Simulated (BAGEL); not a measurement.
**CH3BCl (SMILES C[B]Cl): UHF/aug-cc-pVDZ (density fitting with qzvpp-jkfit)**

What is the vertical doublet–quartet gap of CH3BCl at UHF/aug-cc-pVDZ (density fitting with qzvpp-jkfit)? 

The results are computed with BAGEL 1.2.2.

8 further runs of the same task are left out: 5 that didn't finish, 3 set aside as unsound or not needed.

## (1) The structure to begin with

The species is CH3BCl (6 atoms), meant as a doublet with charge 0. As SMILES, `C[B]Cl`. The coordinates come from a PBE0-D4/def2-TZVP relaxation.

Bond lengths: C1–B2 1.544 Å, B2–Cl3 1.727 Å, C1–H4 1.099 Å, C1–H5 1.095 Å, C1–H6 1.091 Å. Angles: C1–B2–Cl3 126.1°, B2–C1–H4 106.5°, B2–C1–H5 113.2°, B2–C1–H6 113.0°, H4–C1–H5 107.2°, H4–C1–H6 106.6°, H5–C1–H6 109.9°.

## (2) A single-point energy at UHF/aug-cc-pVDZ (density fitting with qzvpp-jkfit)

Input file input.json:

```json
{ "bagel" : [

{
  "title" : "molecule",
  "basis" : "aug-cc-pvdz.json",
  "df_basis" : "qzvpp-jkfit",
  "angstrom" : true,
  "geometry" : [
    { "atom" : "C", "xyz" : [      -0.289900,       0.325200,      -0.312400 ] },
    { "atom" : "B", "xyz" : [       0.195300,      -1.059500,       0.167700 ] },
    { "atom" : "Cl", "xyz" : [       1.467800,      -1.355700,       1.297800 ] },
    { "atom" : "H", "xyz" : [      -1.073500,       0.641700,       0.390700 ] },
    { "atom" : "H", "xyz" : [       0.494200,       1.088800,      -0.289700 ] },
    { "atom" : "H", "xyz" : [      -0.752000,       0.295400,      -1.300400 ] }
  ]
},

{
  "title" : "uhf",
  "nopen" : 1
},

{
  "title" : "print",
  "file" : "orbitals.molden",
  "orbitals" : true
}

]}
```

The basis set aug-cc-pVDZ is read from a file made from the Basis Set Exchange's data (not shown).

Run with:

```bash
$ BAGEL_NUM_THREADS=1 BAGEL input.json > input.out
```

Output:

```text
* using 1 threads per process

  ===============================================================
  ===============================================================

  *** Geometry ***

  { "atom" : "C", "xyz" : [     -0.547832,      0.614539,     -0.590350 ] },
  { "atom" : "B", "xyz" : [      0.369064,     -2.002165,      0.316907 ] },
  { "atom" : "Cl", "xyz" : [      2.773740,     -2.561902,      2.452487 ] },
  { "atom" : "H", "xyz" : [     -2.028621,      1.212637,      0.738316 ] },
  { "atom" : "H", "xyz" : [      0.933903,      2.057534,     -0.547454 ] },
  { "atom" : "H", "xyz" : [     -1.421074,      0.558225,     -2.457400 ] },

  Number of auxiliary basis functions:      332

  Since a DF basis is specified, we compute 2- and 3-index integrals:
    o Being stored without compression. Storage requirement is 0.027 GB

  Number of basis functions:      100
  Number of electrons      :       31

    * METHOD: MOLECULE                             0.17

  *** Open-shell HF ***

  === Nuclear Repulsion ===
    76.0293517167

      * DIIS with orbital gradients will be used.

  === UHF iteration (aug-cc-pvdz.json) ===
      0       -523.53316695          0.04057690           0.09
      1       -523.75129365          0.02005547           0.09
      2       -523.78850403          0.00804914           0.08
      3       -523.79631185          0.00152996           0.08
      4       -523.79745950          0.00038786           0.09
      5       -523.79757504          0.00014514           0.11
      6       -523.79761206          0.00005473           0.11
      7       -523.79761813          0.00002280           0.10
      8       -523.79761944          0.00001092           0.08
      9       -523.79761981          0.00000570           0.08
     10       -523.79761989          0.00000396           0.08
     11       -523.79761993          0.00000261           0.08
     12       -523.79761994          0.00000122           0.08
     13       -523.79761995          0.00000040           0.08
     14       -523.79761995          0.00000017           0.08
     15       -523.79761995          0.00000008           0.10
     16       -523.79761995          0.00000003           0.11
     17       -523.79761995          0.00000002           0.11
     18       -523.79761995          0.00000001           0.09
     19       -523.79761995          0.00000001           0.08
    * SCF iteration converged.

    * S^2 (UHF) is 0.7543

    * Permanent dipole moment:
           (    0.280436,    -0.451794,     0.245220) a.u.

    * METHOD: UHF                                  1.98

    * METHOD: PRINT                                0.02

  ===============================================================
```

It took 2.4 s on 1 thread of Intel Xeon Platinum 8375C at 2.90GHz (Ice Lake), shared host; peak memory 0.095 GiB.

## (3) The quartet at the same level

Input file job.json:

```json
{ "bagel": [

{
  "title": "molecule",
  "basis": "aug-cc-pvdz.json",
  "df_basis": "qzvpp-jkfit",
  "angstrom": "true",
  "geometry": [
    { "atom": "C", "xyz": [      -0.289900,       0.325200,      -0.312400 ] },
    { "atom": "B", "xyz": [       0.195300,      -1.059500,       0.167700 ] },
    { "atom": "Cl", "xyz": [       1.467800,      -1.355700,       1.297800 ] },
    { "atom": "H", "xyz": [      -1.073500,       0.641700,       0.390700 ] },
    { "atom": "H", "xyz": [       0.494200,       1.088800,      -0.289700 ] },
    { "atom": "H", "xyz": [      -0.752000,       0.295400,      -1.300400 ] }
  ]
},

{
  "title": "uhf",
  "nopen": 3
},

{
  "title": "print",
  "file": "orbitals.molden",
  "orbitals": "true"
}

]}
```

The basis set aug-cc-pVDZ is read from a file made from the Basis Set Exchange's data (not shown).

Run with:

```bash
$ BAGEL_NUM_THREADS=1 BAGEL job.json > job.out
```

Output:

```text
* using 1 threads per process

  ===============================================================
  ===============================================================

  *** Geometry ***

  { "atom" : "C", "xyz" : [     -0.547832,      0.614539,     -0.590350 ] },
  { "atom" : "B", "xyz" : [      0.369064,     -2.002165,      0.316907 ] },
  { "atom" : "Cl", "xyz" : [      2.773740,     -2.561902,      2.452487 ] },
  { "atom" : "H", "xyz" : [     -2.028621,      1.212637,      0.738316 ] },
  { "atom" : "H", "xyz" : [      0.933903,      2.057534,     -0.547454 ] },
  { "atom" : "H", "xyz" : [     -1.421074,      0.558225,     -2.457400 ] },

  Number of auxiliary basis functions:      332

  Since a DF basis is specified, we compute 2- and 3-index integrals:
    o Being stored without compression. Storage requirement is 0.027 GB

  Number of basis functions:      100
  Number of electrons      :       31

    * METHOD: MOLECULE                             0.18

  *** Open-shell HF ***

  === Nuclear Repulsion ===
    76.0293517167

      * DIIS with orbital gradients will be used.

  === UHF iteration (aug-cc-pvdz.json) ===
      0       -523.25498084          0.04547818           0.11
      1       -523.47395114          0.02888495           0.11
      2       -523.53771759          0.01628540           0.11
      3       -523.56850430          0.00236814           0.11
      4       -523.57263933          0.00131749           0.11
      5       -523.57407485          0.00098372           0.11
      6       -523.57562695          0.00076966           0.08
      7       -523.57714673          0.00047972           0.09
      8       -523.57770825          0.00035821           0.10
      9       -523.57799756          0.00026612           0.11
     10       -523.57810269          0.00020657           0.11
     11       -523.57823096          0.00006170           0.11
     12       -523.57824104          0.00002762           0.11
     13       -523.57824271          0.00001461           0.10
     14       -523.57824306          0.00001013           0.11
     15       -523.57824322          0.00000918           0.11
     16       -523.57824339          0.00000886           0.09
     17       -523.57824360          0.00000872           0.11
     18       -523.57824386          0.00000858           0.11
     19       -523.57824466          0.00000824           0.11
     20       -523.57824633          0.00000755           0.11
     21       -523.57824783          0.00000684           0.11
     22       -523.57824973          0.00000545           0.09
     23       -523.57825159          0.00000332           0.09
     24       -523.57825189          0.00000186           0.09
     25       -523.57825203          0.00000116           0.09
     26       -523.57825205          0.00000063           0.09
     27       -523.57825206          0.00000034           0.09
     28       -523.57825206          0.00000016           0.09
     29       -523.57825206          0.00000010           0.09
     30       -523.57825206          0.00000006           0.08
     31       -523.57825206          0.00000005           0.09
     32       -523.57825206          0.00000004           0.10
     33       -523.57825206          0.00000003           0.11
     34       -523.57825206          0.00000001           0.11
    * SCF iteration converged.

    * S^2 (UHF) is 3.7643

    * Permanent dipole moment:
           (   -0.892133,    -0.022295,    -0.832961) a.u.

    * METHOD: UHF                                  3.73

    * METHOD: PRINT                                0.04

  ===============================================================
```

It took 4.2 s on 1 thread of Intel Xeon Platinum 8375C at 2.90GHz (Ice Lake), shared host; peak memory 0.095 GiB.

## (4) Outcome

At UHF/aug-cc-pVDZ (density fitting with qzvpp-jkfit):

| quantity | value |
| --- | --- |
| doublet: total energy | -523.79762 Eh |
| doublet: dipole moment | 1.49 D |
| doublet: ⟨S²⟩ | 0.754 |
| quartet: total energy | -523.57825 Eh |
| quartet: dipole moment | 3.10 D |
| quartet: ⟨S²⟩ | 3.764 |
| vertical energy of the quartet above the doublet | 5.969 eV |

In words: At this shape the quartet lies 5.97 eV (576 kJ/mol) above the doublet.
